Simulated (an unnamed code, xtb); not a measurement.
C5H3−: which of two structures lies lower

Structure I: a singlet given by its coordinates. Structure II: `[C-]#CC#CC`, a singlet. Both are isolated ions in the gas phase, relaxed with B3LYP-D3(BJ)/def2-SVPD.

I (Å):

```xyz
8

C    -0.0208   -2.2881    1.7485
C    -1.0390   -1.6160    1.4085
C    -2.1619   -1.0432    0.9736
C    -3.2037   -0.4318    0.5984
C    -4.3200    0.2098    0.1917
H     0.8656   -2.0560    2.3344
H    -4.3523    0.7589   -0.7550
H    -5.2335    0.2087    0.7953
```

Close contacts (Å): C1–C2 1.27, C2–C3 1.33, C3–C4 1.26, C4–C5 1.35, C1–H6 1.09, C5–H7 1.09, C5–H8 1.09.

II (Å):

```xyz
8

C    -1.5109    1.4602   -1.9996
C    -1.8115    0.7133   -1.0364
C    -2.1391   -0.1009    0.0140
C    -2.4335   -0.8327    0.9580
C    -2.7813   -1.6984    2.0768
H    -3.8047   -1.5100    2.4519
H    -2.1018   -1.5641    2.9392
H    -2.7385   -2.7705    1.8081
```

Energies in hartree; the thermal terms are from B3LYP-D3(BJ)/def2-SVPD harmonic frequencies (ideal gas, rigid rotor, one conformer each, 298.15 K, 1 atm) and include the zero-point energy:

```
                               I           II
E, CCSD(T)/def2-SVPD  −191.524122  −191.533267
    E, MP2/def2-SVPD  −191.462994  −191.474124
  E, MP2/def2-TZVPPD  −191.784239  −191.793710
   zero-point energy     0.050108     0.052923
        H(298 K) − E     0.056956     0.059695
        G(298 K) − E     0.022399     0.025934
```

Q: Correct the CCSD(T) difference for the basis set by the MP2 change, then work out ΔE, ΔE₀, ΔH and ΔG for I → II in kJ/mol (1 Eh = 2625.50 kJ/mol) and the equilibrium ratio [II]/[I].

A: 1. Differences II − I: CCSD(T) −0.009145, MP2 in the small set −0.011130, MP2 in the large set −0.009471 Eh.
2. ΔE = −0.009145 + (−0.009471 − (−0.011130)) = −0.007486 Eh = −19.65 kJ/mol.
3. ΔE₀ = ΔE + ΔZPE = −0.007486 + (+0.002815) Eh = −12.26 kJ/mol.
4. ΔH = ΔE + (+0.002739) Eh = −12.46 kJ/mol.
5. ΔG = ΔE + (+0.003535) Eh = −10.37 kJ/mol, so ΔS = (ΔH − ΔG)/T = −7.0 J/(mol K).
6. kT = 0.9442 mEh, so K = [II]/[I] = exp(−ΔG/kT) = exp(+4.18) ≈ 66.

Structure II is favoured at this temperature. An error of 4 kJ/mol in ΔG would change K by a factor of 5. GFN2-xTB, r2SCAN-D4/def2-SVPD, B3LYP-D3(BJ)/def2-SVPD gave ΔE the other sign. Large T1 diagnostics make the coupled-cluster value less sure. Mirror images and further conformers aren't counted.

Other levels gave ΔE = +47.4 (GFN2-xTB); −98.5 (HF/STO-3G, GFN2-xTB geometries); +4.1 (r2SCAN-D4/def2-SVPD, GFN2-xTB geometries); +7.6 (B3LYP-D3(BJ)/def2-SVPD); −49.8 (HF/def2-SVPD); −29.2 (MP2/def2-SVPD); −24.0 (CCSD(T)/def2-SVPD) kJ/mol. The correlated steps freeze 5 core orbitals. Programs: unnamed code, xtb 6.7.1.

Wall times with 8 atoms in the input: unnamed code (12 runs), 0.08 to 74 s each. They ran on 2 threads of Arm Neoverse V2. The hosts were shared with other jobs. The unnamed code was a development build.
